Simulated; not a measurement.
Input (B2PLYP/def2-TZVPD):

Input:
```yaml
crystal:
  periodic: [false, false, false]
  atoms:
    - {symbol: Li, position_ang: [-0.00000000, -0.00000000, -1.36098014]}
    - {symbol: Li, position_ang: [0.00000000, 0.00000000, 1.36098014]}
basis:
  gaussian:
    orbitals: def2-TZVPD
hamiltonian:
  xc: {name: B2PLYP}
magnetization: {spin_polarized: true, initial_magnetization: 2}
correlation: {electrons: outside_noble_gas}
```

Output:

```
Functional definition: B2PLYP
integrals: 0.01 GiB planned
378 factors; integrals over basis functions are off by at most 1.9e-4 eV
mean field: 0.08 GiB planned
mean field evaluation 1: about -406.1049 eV, gradient 1.3e0 eV
mean field evaluation 2: about -406.1053 eV, gradient 1.3e0 eV
mean field evaluation 4: about -406.1748 eV, gradient 1.0e-1 eV
mean field evaluation 8: about -406.1753 eV, gradient 5.5e-3 eV
mean field evaluation 16: about -406.1493 eV, gradient 5.2e-1 eV
mean field -406.17528504 eV, -14.9266664099 hartree, gradient 8.0e-6 eV, S^2 2.000038; 4 other end points of the search recorded, 0 dependent functions left out
2 core orbitals not correlated
reference -406.17543145 eV, -14.9266717900 hartree; 2, 0 occupied and 30, 32 virtual orbitals, 378 factors
second order -0.07450088 eV of doubles, -0.00000000 eV of singles
Total energy: -406.19554668 eV, -14.9274110114 hartree
```
